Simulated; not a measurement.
Candidate structures and what became of them. CH4. Multiplicity 1 throughout.

The numbers are results of Hartree-Fock/def2-TZVP, restricted as run, not measurements.

```
                                          start                                                                                                                                              first stationary point          final structure  point group  ΔE (kcal/mol)
-  --------------------------------------------  ------------------------------------------------------------------------------------------------------------------------------------------------------------------  -----------------------  -----------  -------------
A                                   tetrahedral                                                                                                                                                             minimum  same bonds, tetrahedral           Td            0.0
B                                 square planar                                                                  saddle of order 4 (D4h; square planar; against the end: sorted bond angles differing by up to 71°)  same bonds, tetrahedral           Td            0.0
C  square pyramidal with the centre at the apex  saddle of order 3 (C4v; four-coordinate with largest angles of 112° and 112°; against the end: C–H 1.13 against 1.08 Å; sorted bond angles differing by up to 38°)  same bonds, tetrahedral           Td            0.0
D                                        seesaw                                                                                                                                                             minimum  same bonds, tetrahedral           Td            0.0
E                        trigonal monopyramidal                                                                                                                                                             minimum  same bonds, tetrahedral           Td            0.0
```

A symmetric start tends to keep its symmetry and may stop on a saddle point; such points were followed down their imaginary modes. ΔE is the electronic energy of the final structure above the lowest one found. Bonds are judged by distance (1.2 times the sum of covalent radii, 1.32 for bridging hydrogen, 1.5 where pieces are held stiffly; atoms across a flat four-ring of two O, N, S or halogen bridges, and doubly bridged s-block atoms, are not joined). An optimiser finds the nearest stationary point, so a lower structure may exist.
